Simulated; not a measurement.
System: rock-salt SrSe. Method: HSE06 (PAW).

Numerical settings: plane-wave cutoff 460 eV, 8×8×8 k mesh, Fermi–Dirac smearing 0.01 eV, scalar-relativistic PAW data made under PBE.

Properties against volume:

| V (Å³/atom) | P (GPa) | direct gap at Γ (eV) | smallest gap on the k mesh (eV) |
|---|---|---|---|
| 29.297 | 2.48 | 4.139 | 2.976 |
| 30.068 | 1.14 | 4.004 | 3.038 |
| 30.559 | 0.38 | 3.921 | 3.074 |
| 31.610 | -1.05 | 3.754 | 3.144 |
| 32.381 | -1.94 | 3.638 | 3.190 |

The fundamental gap (3.09 eV at the equilibrium volume, on the SCF mesh) lies elsewhere than Γ–Γ.

Spin–orbit coupling is not included.

The program is an electronic-structure code.
